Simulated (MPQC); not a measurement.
# MgNH2F (SMILES [NH2][Mg][F]): levels of theory compared

We compute a comparison of 6 runs (HF/STO-3G, HF/3-21G, HF/def2-SVP, HF/pcseg-2, PBE0/def2-SVP, MP2/cc-pVDZ) of MgNH2F. 

Program for the calculation: MPQC 2.3.1.

### 1 The system as given

MgNH2F has 5 atoms, charge 0, and is taken as a singlet. SMILES: `[NH2][Mg][F]`. Geometry: relaxed at PBE0-D4/def2-TZVP.

Bond lengths: N1–Mg2 1.876 Å, Mg2–F3 1.755 Å, N1–H4 1.009 Å, N1–H5 1.009 Å. Angles: N1–Mg2–F3 180.0°, Mg2–N1–H4 126.3°, Mg2–N1–H5 126.3°, H4–N1–H5 107.3°.

### 2 Energy and forces at HF/STO-3G (run 1)

input.in reads:

```
% emacs should use -*- KeyVal -*- mode
molecule<Molecule>: (
   symmetry = c1
   unit = angstrom
   { atoms geometry } = {
      N  [ -0.550500       0.605900      -0.218900 ]
      Mg [ 0.668100      -0.744500       0.240100 ]
      F  [ 1.808300      -2.007900       0.669400 ]
      H  [ -0.549300       1.554100       0.125000 ]
      H  [ -1.326800       0.518800      -0.857000 ]
   }
)
basis<GaussianBasisSet>: (
   name = "STO-3G"
   molecule = $:molecule
   basisdir = "."
   puream = yes
)
mpqc: (
   checkpoint = no
   savestate = no
   restart = no
   do_energy = yes
   do_gradient = yes
   optimize = no
   mole<CLHF>: (
      molecule = $:molecule
      basis = $:basis
      total_charge = 0
      memory = 1000000000
      print_evals = yes
      print_npa = yes
      maxiter = 120
      value_accuracy = 1e-08
      guess_wavefunction<CLHF>: (
         molecule = $:molecule
         total_charge = 0
         memory = 1000000000
         value_accuracy = 1e-3
         basis<GaussianBasisSet>: (
            name = "STO-2G"
            molecule = $:molecule
         )
      )
   )
)
```

The basis set STO-3G is read from a file made from the Basis Set Exchange's data (not shown).

Launch:

```bash
$ mpqc -o input.out input.in
```

Standard output:

```text
MPQC: Massively Parallel Quantum Chemistry
[...]
      CLSCF::init: total charge = 0
[...]
      nbasis = 21
[...]
      iter     1 energy = -339.1811514577 delta = 4.65265e-01
[...]
  LUMO is    16   A =   0.408316
  total scf energy = -350.0861933909
[...]
Value of the MolecularEnergy: -350.0861933909
  Gradient of the MolecularEnergy:
      1   -0.0349628737
      2    0.0388276131
      3   -0.0132226306
      4   -0.0126089272
      5    0.0139581298
      6   -0.0047289221
      7    0.0380362908
      8   -0.0421435478
      9    0.0143177944
     10    0.0002329461
     11   -0.0113752394
     12   -0.0039163703
[...]
      symmetry = c1
[...]
```

Wall time 0.2 s (1 thread of Arm Neoverse V1, shared host).

### 3 Energy and forces at HF/3-21G (run 2)

run.in reads:

```
% emacs should use -*- KeyVal -*- mode
molecule<Molecule>: (
   symmetry = c1
   unit = bohr
   { atoms geometry } = {
      N  [ -1.04029423     1.14498506    -0.41366105 ]
      Mg [ 1.26252602    -1.40690110     0.45372324 ]
      F  [ 3.41719175    -3.79438109     1.26498267 ]
      H  [ -1.03802656     2.93682337     0.23621577 ]
      H  [ -2.50728862     0.98038991    -1.61949529 ]
   }
)
basis<GaussianBasisSet>: (
   name = "3-21G"
   molecule = $:molecule
   basisdir = "."
   puream = yes
)
mpqc: (
   checkpoint = no
   savestate = no
   restart = no
   do_energy = yes
   do_gradient = yes
   optimize = no
   mole<CLHF>: (
      molecule = $:molecule
      basis = $:basis
      total_charge = 0
      memory = 1000000000
      print_evals = yes
      print_npa = yes
      maxiter = 120
      value_accuracy = 1e-08
      guess_wavefunction<CLHF>: (
         molecule = $:molecule
         total_charge = 0
         memory = 1000000000
         value_accuracy = 1e-3
         basis<GaussianBasisSet>: (
            name = "STO-3G"
            molecule = $:molecule
         )
      )
   )
)
```

The basis set 3-21G is read from a file made from the Basis Set Exchange's data (not shown).

Launch:

```bash
$ mpqc run.in > run.out
```

Standard output:

```text
MPQC: Massively Parallel Quantum Chemistry
[...]
      CLSCF::init: total charge = 0
[...]
      nbasis = 21
[...]
      iter     1 energy = -349.1102048596 delta = 4.58681e-01
[...]
  LUMO is    16   A =   0.064362
  total scf energy = -352.7528177486
[...]
Value of the MolecularEnergy: -352.7528177486
  Gradient of the MolecularEnergy:
      1   -0.0014228475
      2    0.0015320861
      3   -0.0004631101
      4   -0.0036529466
      5    0.0040601399
      6   -0.0013853191
      7    0.0075295475
      8   -0.0083418512
      9    0.0028331104
     10   -0.0010837819
     11    0.0015530504
     12   -0.0003160621
[...]
      symmetry = c1
[...]
```

Wall time 0.54 s (1 thread of Arm Neoverse V1, shared host).

### 4 Energy and forces at HF/def2-SVP (run 3)

input.in reads:

```
% FH2MgN
molecule<Molecule>: (
   symmetry = c1
   unit = angstrom
   { atoms geometry } = {
      N  [ -0.550500 0.605900 -0.218900 ]
      Mg [ 0.668100 -0.744500 0.240100 ]
      F  [ 1.808300 -2.007900 0.669400 ]
      H  [ -0.549300 1.554100 0.125000 ]
      H  [ -1.326800 0.518800 -0.857000 ]
   }
)
basis<GaussianBasisSet>: (
   name = "def2-SVP"
   molecule = $:molecule
   basisdir = "."
   puream = yes
)
mpqc: (
   checkpoint = no
   savestate = no
   restart = no
   do_energy = yes
   do_gradient = yes
   optimize = no
   mole<CLHF>: (
      molecule = $:molecule
      basis = $:basis
      total_charge = 0
      memory = 1000000000
      print_evals = yes
      print_npa = yes
      maxiter = 120
      value_accuracy = 1e-08
      guess_wavefunction<CLHF>: (
         molecule = $:molecule
         total_charge = 0
         memory = 1000000000
         value_accuracy = 1e-3
         basis<GaussianBasisSet>: (
            name = "STO-3G"
            molecule = $:molecule
         )
      )
   )
)
```

The basis set def2-SVP is read from a file made from the Basis Set Exchange's data (not shown).

Launch:

```bash
$ mpqc -o input.out input.in
```

Standard output:

```text
MPQC: Massively Parallel Quantum Chemistry
[...]
      CLSCF::init: total charge = 0
[...]
      nbasis = 21
[...]
      iter     1 energy = -349.1102050209 delta = 4.58681e-01
[...]
  LUMO is    16   A =   0.034072
  total scf energy = -354.5485614852
[...]
Value of the MolecularEnergy: -354.5485614852
  Gradient of the MolecularEnergy:
      1    0.0036731936
      2   -0.0040876972
      3    0.0014292127
      4   -0.0027857987
      5    0.0030920775
      6   -0.0010519816
      7    0.0009266902
      8   -0.0010246519
      9    0.0003460951
     10    0.0010883540
     11    0.0036550734
     12    0.0021541946
[...]
      symmetry = c1
[...]
```

Run time: 2.8 s. Hardware: 1 thread of Arm Neoverse V1, shared host; peak memory 0.14 GiB.

Runs 4 to 5 aren't shown in full; the table further down has their settings and results.

### 5 Energy and gradient at MP2/cc-pVDZ (run 6)

run.in reads:

```
molecule<Molecule>: (
    symmetry = c1
    unit = bohr
    { atoms geometry } = {
        N  [ -1.04029423   1.14498506  -0.41366105 ]
        Mg [ 1.26252602  -1.40690110   0.45372324 ]
        F  [ 3.41719175  -3.79438109   1.26498267 ]
        H  [ -1.03802656   2.93682337   0.23621577 ]
        H  [ -2.50728862   0.98038991  -1.61949529 ]
    }
)
basis<GaussianBasisSet>: (
    name = "cc-pVDZ"
    molecule = $:molecule
    basisdir = "."
    puream = yes
)
mpqc: (
    checkpoint = no
    savestate = no
    restart = no
    do_energy = yes
    do_gradient = yes
    optimize = no
    mole<MBPT2>: (
        molecule = $:molecule
        basis = $:basis
        memory = 1000000000
        method = mp
        nfzc = 3
        reference<CLHF>: (
            molecule = $:molecule
            basis = $:basis
            total_charge = 0
            memory = 1000000000
            print_evals = yes
            maxiter = 120
            value_accuracy = 1e-08
            guess_wavefunction<CLHF>: (
                molecule = $:molecule
                total_charge = 0
                memory = 1000000000
                value_accuracy = 1e-3
                basis<GaussianBasisSet>: (
                    name = "STO-3G"
                    molecule = $:molecule
                )
            )
        )
    )
)
```

The basis set cc-pVDZ is read from a file made from the Basis Set Exchange's data (not shown).

Launch:

```bash
$ mpqc -o run.out run.in
```

Standard output:

```text
MPQC: Massively Parallel Quantum Chemistry
[...]
      CLSCF::init: total charge = 0
[...]
      nbasis = 21
[...]
      iter     1 energy = -349.1102048596 delta = 4.58681e-01
[...]
  LUMO is    16   A =   0.044941
  total scf energy = -354.7465265294
[...]
  MP2 correlation energy [au]:         -0.402087648464
  MP2 energy [au]:                   -355.148614177901
[...]
Value of the MolecularEnergy: -355.1486141779
  Gradient of the MolecularEnergy:
      1   -0.0036788784
      2    0.0041123828
      3   -0.0013942137
      4   -0.0000832364
      5    0.0000896173
      6   -0.0000264640
      7   -0.0043491284
      8    0.0048224922
      9   -0.0016416085
     10    0.0009792669
     11   -0.0086208564
     12   -0.0023587814
[...]
        symmetry = c1
[...]
```

Run time: 20 s. Hardware: 1 thread of Arm Neoverse V1, shared host; peak memory 0.2 GiB.

### 6 The series

| run | level | starting guess | integration grid | energy (Eh) | HOMO energy (eV) | LUMO energy (eV) | HOMO–LUMO gap (eV) | wall time |
| --- | --- | --- | --- | --- | --- | --- | --- | --- |
| 1 | HF/STO-3G | STO-2G | – | -350.086193 | -6.00 | 11.11 | 17.12 | 0.2 s |
| 2 | HF/3-21G | STO-3G | – | -352.752818 | -9.35 | 1.75 | 11.11 | 0.54 s |
| 3 | HF/def2-SVP | STO-3G | – | -354.548561 | -9.92 | 0.93 | 10.84 | 2.8 s |
| 4 | HF/pcseg-2 | 3-21G | – | -354.802632 | -9.94 | 0.96 | 10.90 | 24 s |
| 5 | PBE0/def2-SVP | STO-3G | xfine | -355.499536 | -6.46 | -1.12 | 5.35 | 21 s |
| 6 | MP2/cc-pVDZ | STO-3G | – | -355.148614 | -9.74 | 1.22 | 10.96 | 20 s |

### 7 Outcome

| quantity | value |
| --- | --- |
| run 6: total energy | -355.14861 Eh |
| run 6: HOMO energy (Hartree–Fock orbitals) | -9.74 eV |
| run 6: LUMO energy (Hartree–Fock orbitals) | 1.22 eV |
| run 6: HOMO–LUMO gap (Hartree–Fock orbitals) | 10.96 eV |
| run 6: correlation energy (3 core orbitals frozen) | -402.1 mEh |
| run 6: largest force on an atom | 0.462 eV/Å |

What this shows: Over runs 1, 2, 3, 4, 5 the HOMO–LUMO gap runs from 5.35 eV (PBE0/def2-SVP) to 17.12 eV (HF/STO-3G). The two ends differ in method and basis. In run 1 the basis is minimal, so the values are rough. All runs together took 69 s, the longest 24 s.
